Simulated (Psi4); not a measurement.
# CH3S− (SMILES C[S-]) at CISD/6-311G(d)

Aim: the energy difference between two shapes of CH3S− at CISD/6-311G*, from 2 runs. 

The calculation is run with Psi4 1.11.

## Step 1: The structure to begin with

The species is CH3S− (5 atoms), typed as a singlet with charge -1. SMILES: `C[S-]`. The shape is that of a GFN2-xTB optimisation.

Bond lengths: C1–S2 1.805 Å, C1–H3 1.097 Å, C1–H4 1.096 Å, C1–H5 1.097 Å. Angles: S2–C1–H3 110.5°, S2–C1–H4 110.5°, S2–C1–H5 110.5°, H3–C1–H4 108.4°, H3–C1–H5 108.4°, H4–C1–H5 108.4°.

## Step 2: The energy at CISD/6-311G(d)

The input, ch3s.xyz:

```xyz
5
CH3S
C     -0.112660     0.025830     0.060890
S      1.442490    -0.332230    -0.782910
H     -0.264190    -0.667200     0.897190
H     -0.956990    -0.075470    -0.630950
H     -0.108640     1.049080     0.455770
```

The input, run.py:

```python
import psi4

psi4.set_memory('1600 MB')
psi4.set_num_threads(1)
psi4.set_output_file('psi4.out', False)

with open('ch3s.xyz') as f:
    atoms = ''.join(f.readlines()[2:])
mol = psi4.geometry('-1 1\n' + atoms + 'symmetry c1')

psi4.set_options({
    'scf_type': 'pk',
})

result = psi4.energy("cisd/6-311G*")
print('E =', round(result, 9))
```

Launch:

```sh
$ python run.py
```

psi4.out, cut to the lines that bear on the results:

```text
[...]
  Running in c1 symmetry.
[...]
  Nuclear repulsion =   48.224387906785402
[...]
  Multiplicity = 1
[...]
  Nalpha       = 13
  Nbeta        = 13
[...]
   @RHF iter   1:  -437.04729531065249   -5.43342e-01   8.05012e-03 DIIS/ADIIS
[...]
   @RHF iter  11:  -437.15423659711507   -1.19371e-12   2.85740e-09 DIIS
[...]
      * SCS-MP2 total energy:                 -437.558789405154
[...]
      * MP2 total energy:                     -437.563276554250
[...]
      * CISD total energy:                    -437.551028891487
[...]
```

The script printed:

```text
E = -437.551028891
```

It took 4.5 s on 1 thread of Intel Xeon Platinum 8259CL at 2.50GHz (Skylake/Cascade Lake), shared host; peak memory 0.24 GiB.

## Step 3: The distorted shape at the same level

The input, run_ase.py:

```python
import numpy as np
from ase.calculators.psi4 import Psi4
from ase import Atoms

atoms = Atoms(['C', 'S', 'H', 'H', 'H'], positions=[
    [-0.085663, 0.073453, 0.085382],
    [1.459457, -0.388910, -0.743848],
    [-0.195681, -0.763595, 0.879520],
    [-0.925387, -0.031634, -0.617998],
    [-0.112522, 1.039897, 0.482314],
])
calc = Psi4(atoms=atoms, method='cisd', basis='6-311G*', memory='1600MB', num_threads=1, charge=-1, multiplicity=1, label='psi4-calc', reference='rhf')
calc.psi4.set_options({'scf_type': 'pk'})
atoms.calc = calc

print(f'energy: {atoms.get_potential_energy():.6f} eV')
```

Launch:

```sh
$ python run_ase.py
```

psi4-calc.dat, cut to the lines that bear on the results:

```text
[...]
  Running in c1 symmetry.
[...]
  Nuclear repulsion =   48.120439589953179
[...]
  Multiplicity = 1
[...]
  Nalpha       = 13
  Nbeta        = 13
[...]
    Number of basis functions: 53
[...]
   @RHF iter   2:  -437.12916239573366   -8.96686e-02   3.78536e-03 DIIS/ADIIS
[...]
   @RHF iter  12:  -437.14667563606338   -4.54747e-13   2.33495e-09 DIIS
[...]
      * SCS-MP2 total energy:                 -437.551672260981
[...]
      * MP2 total energy:                     -437.556057320296
[...]
      * CISD total energy:                    -437.543741865778
[...]
```

Standard output:

```text
energy: -11906.171662 eV
```

Run time: 4.5 s. Hardware: 1 thread of Intel Xeon Platinum 8259CL at 2.50GHz (Skylake/Cascade Lake), shared host; peak memory 0.26 GiB.

## Step 4: Summary of results

At CISD/6-311G*:

```
                                              quantity          value
                             first shape: total energy  -437.55103 Eh
      first shape: HOMO energy (Hartree–Fock orbitals)       -2.08 eV
      first shape: LUMO energy (Hartree–Fock orbitals)        8.87 eV
    first shape: HOMO–LUMO gap (Hartree–Fock orbitals)       10.95 eV
                       first shape: correlation energy     -396.8 mEh
                         distorted shape: total energy  -437.54374 Eh
  distorted shape: HOMO energy (Hartree–Fock orbitals)       -2.01 eV
  distorted shape: LUMO energy (Hartree–Fock orbitals)        8.87 eV
distorted shape: HOMO–LUMO gap (Hartree–Fock orbitals)       10.87 eV
                   distorted shape: correlation energy     -397.1 mEh
                energy change with the atoms displaced       0.198 eV
```

In words: With the atoms displaced the energy rises by 0.20 eV (19.1 kJ/mol). The first shape isn't relaxed at this level, so the change isn't measured from a minimum.
